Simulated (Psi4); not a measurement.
# UTPSS/cc-pVDZ (sweep point 1) run of BCl2 (SMILES Cl[B]Cl)

Aim: the vertical ionisation energy of BCl2 at UTPSS/cc-pVDZ (sweep point 1), from 2 runs. 

The results are computed with Psi4 1.11.

## 1. Starting point

BCl2: 3 atoms, total charge 0, spin state doublet. SMILES: `Cl[B]Cl`. The shape is that of a PBE0-D4/def2-TZVP optimisation.

Bond lengths: Cl1–B2 1.720 Å, B2–Cl3 1.720 Å. Angles: Cl1–B2–Cl3 125.4°.

## 2. The energy at UTPSS/cc-pVDZ (sweep point 1)

bcl2.inp

```
memory 1600 MB

molecule m {
  0 2
  Cl     0.371500    -1.525600     0.030000
  B     -0.463900    -0.050300    -0.256900
  Cl     0.081500     1.511100     0.213700
  units angstrom
  symmetry c1
}

set {
  basis                cc-pVDZ
  reference            uks
  puream               true
  scf_type             pk
  dft_radial_points    99
  dft_spherical_points 590
  maxiter              150
}

e, wfn = energy('tpss', return_wfn=True)
print_variables()
```

On the command line:

```bash
$ psi4 -i bcl2.inp -o bcl2.out -n 1
```

bcl2.out:

```text
[...]
  Running in c1 symmetry.
[...]
  Nuclear repulsion =  102.359078461763858
[...]
  Multiplicity = 2
[...]
  Nalpha       = 20
  Nbeta        = 19
[...]
    Number of basis functions: 50
[...]
   @UKS iter   1:  -945.24718906143494    1.60017e-02   5.99711e-03 DIIS/ADIIS
[...]
   @UKS iter   8:  -945.30935697978691   -6.43269e-08   6.51509e-07 DIIS
[...]
   @S^2 Observed:                7.533296474E-01
[...]
    Orbital Energies [Eh]
    ---------------------
    Alpha Occupied:
       1A   -101.032286     2A   -101.032274     3A     -9.272459
       4A     -9.272442     5A     -7.049984     6A     -7.049971
       7A     -7.044015     8A     -7.044003     9A     -7.042184
      10A     -7.042172    11A     -6.713083    12A     -0.824867
      13A     -0.794774    14A     -0.479695    15A     -0.410489
      16A     -0.360873    17A     -0.359853    18A     -0.316525
      19A     -0.303914    20A     -0.191619
    Alpha Virtual:
      21A     -0.096597    22A      0.058959    23A      0.108861
      24A      0.201052    25A      0.216786    26A      0.262793
[...]
  @UKS Final Energy:  -945.30935697978691
   => Energetics <=
    Nuclear Repulsion Energy =            102.3590784617638576
    One-Electron Energy =               -1507.0583516108758886
    Two-Electron Energy =                 520.0035154834165496
    DFT Exchange-Correlation Energy =     -60.6135993140914238
    Empirical Dispersion Energy =           0.0000000000000000
    VV10 Nonlocal Energy =                  0.0000000000000000
    Total Energy =                       -945.3093569797869122
[...]
 Multipole Moments:
 ------------------------------------------------------------------------------------
     Multipole            Electronic (a.u.)      Nuclear  (a.u.)        Total (a.u.)
 ------------------------------------------------------------------------------------
 L = 1.  Multiply by 2.5417464519 to convert [e a0] to [Debye]
 Dipole X            :         -0.2802847            0.4527417            0.1724570
 Dipole Y            :         -0.0154894            0.0248715            0.0093821
 Dipole Z            :          0.0000000           -0.0000000            0.0000000
 Magnitude           :                                                    0.1727120
[...]
```

It took 17 s on 1 thread of Intel Xeon Platinum 8488C (Sapphire Rapids), shared host; peak memory 0.85 GiB.

## 3. The singlet cation, same level

job.inp

```
memory 1.6 GB

molecule {
  1 1
  Cl     0.371500    -1.525600     0.030000
  B     -0.463900    -0.050300    -0.256900
  Cl     0.081500     1.511100     0.213700
  symmetry c1
}

set globals {
  basis                cc-pVDZ
  reference            rks
  puream               true
  scf_type             pk
  dft_radial_points    99
  dft_spherical_points 590
}

E, wfn = energy('tpss', return_wfn=True)
```

On the command line:

```bash
$ psi4 -n 1 job.inp job.out
```

job.out:

```text
[...]
  Running in c1 symmetry.
[...]
  Nuclear repulsion =  102.359078461763858
[...]
  Multiplicity = 1
[...]
  Nalpha       = 19
  Nbeta        = 19
[...]
    Number of basis functions: 50
[...]
   @RKS iter   1:  -944.97655544303575    2.86635e-01   3.06834e-03 DIIS/ADIIS
[...]
   @RKS iter   7:  -944.98980359021641   -8.41203e-09   7.99130e-07 DIIS
[...]
    Orbital Energies [Eh]
    ---------------------
    Doubly Occupied:
       1A   -101.311849     2A   -101.311839     3A     -9.548623
       4A     -9.548611     5A     -7.327885     6A     -7.327878
       7A     -7.319007     8A     -7.319001     9A     -7.318334
      10A     -7.318328    11A     -7.045429    12A     -1.087557
      13A     -1.057150    14A     -0.737973    15A     -0.674191
      16A     -0.613459    17A     -0.611796    18A     -0.565439
      19A     -0.554380
[...]
  @RKS Final Energy:  -944.98980359021641
   => Energetics <=
    Nuclear Repulsion Energy =            102.3590784617638576
    One-Electron Energy =               -1496.4833335945745603
    Two-Electron Energy =                 509.3773608330544675
    DFT Exchange-Correlation Energy =     -60.2429092904601546
    Empirical Dispersion Energy =           0.0000000000000000
    VV10 Nonlocal Energy =                  0.0000000000000000
    Total Energy =                       -944.9898035902164111
[...]
 Multipole Moments:
 ------------------------------------------------------------------------------------
     Multipole            Electronic (a.u.)      Nuclear  (a.u.)        Total (a.u.)
 ------------------------------------------------------------------------------------
 L = 1.  Multiply by 2.5417464519 to convert [e a0] to [Debye]
 Dipole X            :         -1.0723252            0.4527417           -0.6195835
 Dipole Y            :         -0.0591356            0.0248715           -0.0342641
 Dipole Z            :          0.0000000           -0.0000000            0.0000000
 Magnitude           :                                                    0.6205302
[...]
```

Wall time 11 s (1 thread of Intel Xeon Platinum 8488C (Sapphire Rapids), shared host); peak memory 0.85 GiB.

## 4. Outcome

At UTPSS/cc-pVDZ (sweep point 1):

| quantity | value |
| --- | --- |
| doublet BCl2: total energy | -945.30936 Eh |
| doublet BCl2: dipole moment | 0.44 D |
| doublet BCl2: HOMO energy (highest over α and β) | -5.21 eV |
| doublet BCl2: LUMO energy (lowest over α and β) | -2.75 eV |
| doublet BCl2: ⟨S²⟩ | 0.753 |
| singlet cation: total energy | -944.98980 Eh |
| singlet cation: HOMO energy | -15.09 eV |
| singlet cation: LUMO energy | -11.84 eV |
| singlet cation: HOMO–LUMO gap | 3.24 eV |
| vertical ionisation energy (to the singlet cation) | 8.695 eV |

**Reading.** The vertical ionisation energy comes to 8.70 eV (839 kJ/mol). Only the singlet of the ionised species was computed; a triplet could lie lower.
